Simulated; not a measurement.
Job for the program: R-B3LYP/def2-TZVPP on C2H6O (SMILES COC).

Input:
```yaml
crystal:
  periodic: [false, false, false]
  atoms:
    - {symbol: C, position_ang: [-1.16288316, -0.15186334, 0.00026187]}
    - {symbol: O, position_ang: [0.07034530, -0.78971978, 0.24263969]}
    - {symbol: C, position_ang: [1.17069839, 0.06412563, 0.02669525]}
    - {symbol: H, position_ang: [-1.95025284, -0.87964861, 0.19070042]}
    - {symbol: H, position_ang: [-1.23867826, 0.19406446, -1.03940830]}
    - {symbol: H, position_ang: [-1.30551541, 0.71194058, 0.66344858]}
    - {symbol: H, position_ang: [1.20460641, 0.42090904, -1.01151196]}
    - {symbol: H, position_ang: [2.07380990, -0.50744214, 0.23547663]}
    - {symbol: H, position_ang: [1.13786967, 0.93763416, 0.69169781]}
basis:
  gaussian:
    orbitals: def2-TZVPP
hamiltonian:
  xc: {name: B3LYP}
scf: {lower_state_search: off}
```

The head of its log:

```
Functional definition: B3LYP
[...]
these checks for a lower state are left out or cut short: stability, starts, cluster_reference, orbital_swaps, neighbouring_geometries, increment
integrals: 0.06 GiB planned
865 factors; their error is unknown
mean field: 0.67 GiB planned
mean field evaluation 1: about -4214.0043 eV, gradient 5.4e1 eV
mean field evaluation 2: about -4209.6520 eV, gradient 7.0e1 eV
```

### Question
What total energy does the run end on?

### Answer
-155.0962 hartree.
